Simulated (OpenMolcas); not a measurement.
# BHCl (SMILES [BH]Cl): levels of theory compared

Aim: a comparison of 3 runs (UPBE0/STO-3G, ROMP2/STO-3G, ROCCSD(T)/STO-3G) of BHCl. 

The results are computed with OpenMolcas 26.06.

### Step 1. The molecule

The species is BHCl (3 atoms), meant as a doublet with charge 0. As SMILES, `[BH]Cl`. The B1–H3 distance was set to 1.756 Å, away from the relaxed value. At this shape a bond of the SMILES string is far longer than usual.

Bond lengths: B1–Cl2 1.662 Å. A long bond or contact: B1–H3 1.756 Å.

### Step 2. The energy at UPBE0/STO-3G (run 1)

File job.inp:

```
&GATEWAY
  BasLib
  $CurrDir
  Coord
  3
  angstrom
  B        0.581371      -0.532371       0.247578
  Cl       1.416551       0.769699       0.855278
  H       -0.966200      -0.355340      -0.562680
  Basis
  STO-3G
  Group
  NoSym

&SEWARD
  GridInput
  Grid=UltraFine
  End of Grid

&SCF
  UHF
  Spin
  2
  KSDFT
  PBE0
  Thresholds
  1e-10 1e-07 1e-07 1e-05
  PrOrbitals
  1 1
```

The basis set STO-3G is read from a file made from the Basis Set Exchange's data (not shown).

Launch:

```
$ export MOLCAS_MEM=1860
$ pymolcas job.inp > job.log
```

Standard output:

```text
--- Start Module: gateway ---
[...]
--- Stop Module: gateway /rc=_RC_ALL_IS_WELL_ ---
--- Start Module: seward ---
[...]
      Basis functions           15
--- Stop Module: seward /rc=_RC_ALL_IS_WELL_ ---
--- Start Module: scf ---
[...]
       Convergence after  12 Iterations
[...]
::    Total KS-DFT energy                            -479.9846341301
[...]
      Total spin, S                                     0.5057955196
[...]
      Total electronic charge=   23.000000
      Total            charge=   -0.000000
[...]
      Dipole Moment (debye):
      Origin of the operator (angstrom)=    1.1698    0.4405    0.6825
                   X=  1.6641E-02               Y= -3.2606E-01               Z= -3.0815E-02           Total=  3.2793E-01
      Quadrupole Moment (debye*angstrom):
[...]
--- Stop Module: scf /rc=_RC_ALL_IS_WELL_ ---
[...]
```

It took 4.2 s on 1 thread of Arm Neoverse V1, shared host; peak memory 0.37 GiB.

### Step 3. A single-point energy at ROMP2/STO-3G (run 2)

File job.input:

```
&GATEWAY
BASLIB
$CurrDir
COORD
3
angstrom
B        0.581371      -0.532371       0.247578
Cl       1.416551       0.769699       0.855278
H       -0.966200      -0.355340      -0.562680
BASIS
STO-3G
GROUP
NoSym
&SEWARD
&SCF
UHF
SPIN
2
THRESHOLDS
1e-10 1e-07 1e-07 1e-05
PRORBITALS
1 1
&RASSCF
FILEORB
$Project.UnaOrb
SPIN
2
NACTEL
1 0 0
INACTIVE
11
RAS2
1
OUTORBITALS
Canonical
ORBLISTING
Nothing
&CASPT2
IPEA
0.0
FROZEN
6
```

The basis set STO-3G is read from a file made from the Basis Set Exchange's data (not shown).

Launch:

```
$ export MOLCAS_MEM=1860
$ pymolcas job.input > job.log
```

Standard output:

```text
--- Start Module: gateway ---
[...]
--- Stop Module: gateway /rc=_RC_ALL_IS_WELL_ ---
[...]
      Basis functions           15
[...]
       Convergence after  16 Iterations
[...]
::    Total SCF energy                               -479.3641442476
[...]
      Total spin, S                                     0.5680848574
[...]
--- Start Module: rasscf ---
[...]
      Number of active orbitals                  1
[...]
      Spin quantum number                      0.5
[...]
      Active orbitals                            1
[...]
      Number of CSFs                             1
[...]
      Number of root(s) required                 1
[...]
      Convergence after 11 iterations
[...]
      printout of CI-coefficients larger than  0.05 for root  1
      energy=    -479.357199
      conf/sym  1     Coeff  Weight
             1  u   1.00000 1.00000
      Natural orbitals and occupation numbers for root  1
      sym 1:   1.000000
      ************************************************************************************************************************
      *                                                    Final results                                                     *
[...]
::    RASSCF root number  1 Total energy:   -479.35719948
[...]
      Total electronic charge=   23.000000
      Total            charge=   -0.000000
[...]
      Dipole Moment (debye):
      Origin of the operator (angstrom)=    1.1698    0.4405    0.6825
                   X= -1.3321E-01               Y= -8.7615E-01               Z= -1.7844E-01           Total=  9.0401E-01
      Quadrupole Moment (debye*angstrom):
[...]
--- Stop Module: rasscf /rc=_RC_ALL_IS_WELL_ ---
--- Start Module: caspt2 ---
[...]
      E2 (Variational):          -0.0512321851
      Total energy:            -479.4084316687
[...]
      Reference weight:           0.96564
[...]
::    CASPT2 Root  1     Total energy:   -479.40843167
[...]
```

Wall time 2.6 s (1 thread of Arm Neoverse V1, shared host); peak memory 0.37 GiB.

### Step 4. A single-point energy at ROCCSD(T)/STO-3G (run 3)

File job.input:

```
&GATEWAY
 BasLib=$CurrDir
 Coord
 3
 angstrom
 B        0.581371      -0.532371       0.247578
 Cl       1.416551       0.769699       0.855278
 H       -0.966200      -0.355340      -0.562680
 Basis=STO-3G
 Group=NoSym

&SEWARD

&SCF
 UHF
 Spin=2
 Thresholds=1e-10 1e-07 1e-07 1e-05
 PrOrbitals=1 1

&RASSCF
 FileOrb=$Project.UnaOrb
 Spin=2
 Nactel=1 0 0
 Inactive=11
 Ras2=1
 OutOrbitals=Canonical
 OrbListing=Nothing

&MOTRA
 JobIph
 Frozen=6

&CCSDT
 CCT
 Triples=3
 Iterations=80
 Accuracy=1e-08
 Extrapolation=5 4
```

The basis set STO-3G is read from a file made from the Basis Set Exchange's data (not shown).

Launch:

```
$ export MOLCAS_MEM=1860
$ pymolcas job.input > job.log
```

Standard output:

```text
--- Start Module: gateway ---
[...]
--- Stop Module: gateway /rc=_RC_ALL_IS_WELL_ ---
[...]
      Basis functions           15
[...]
       Convergence after  16 Iterations
[...]
::    Total SCF energy                               -479.3641442476
[...]
      Total spin, S                                     0.5680848574
[...]
      Number of active orbitals                  1
[...]
      Spin quantum number                      0.5
[...]
      Active orbitals                            1
[...]
      Number of CSFs                             1
[...]
      Number of root(s) required                 1
[...]
      Convergence after 11 iterations
[...]
      printout of CI-coefficients larger than  0.05 for root  1
      energy=    -479.357199
      conf/sym  1     Coeff  Weight
             1  u   1.00000 1.00000
      Natural orbitals and occupation numbers for root  1
      sym 1:   1.000000
      ************************************************************************************************************************
      *                                                    Final results                                                     *
[...]
::    RASSCF root number  1 Total energy:   -479.35719948
[...]
      Total electronic charge=   23.000000
      Total            charge=   -0.000000
[...]
      Dipole Moment (debye):
      Origin of the operator (angstrom)=    1.1698    0.4405    0.6825
                   X= -1.3321E-01               Y= -8.7615E-01               Z= -1.7844E-01           Total=  9.0401E-01
      Quadrupole Moment (debye*angstrom):
[...]
--- Start Module: motra ---
[...]
--- Start Module: ccsdt ---
[...]
      Convergence after                    20  Iterations
      Total energy (diff) :    -479.43181240      -0.00000001
[...]
 METHOD                       : CCSD+T(CCSD)+<T3(1)WT1>+<T3(1)UT2> = CCSD(T)
[...]
       CCSD     =      -479.4318124047502
[...]
```

Run time: 2.7 s. Hardware: 1 thread of Arm Neoverse V1, shared host; peak memory 0.37 GiB.

### Step 5. Overview of the runs

| run | level | integration grid | frozen core orbitals | energy (Eh) | wall time |
| --- | --- | --- | --- | --- | --- |
| 1 | UPBE0/STO-3G | UltraFine | – | -479.984634 | 4.2 s |
| 2 | ROMP2/STO-3G | – | 6 | -479.408432 | 2.6 s |
| 3 | ROCCSD(T)/STO-3G | – | 6 | -479.435927 | 2.7 s |

### Step 6. Outcome

| quantity | value |
| --- | --- |
| run 3: total energy | -479.43593 Eh |
| run 3: (T) correction | -4.11 mEh |

In runs 1, 2, 3 the basis is minimal, so the values are rough. All runs together took 9.5 s, the longest 4.2 s.
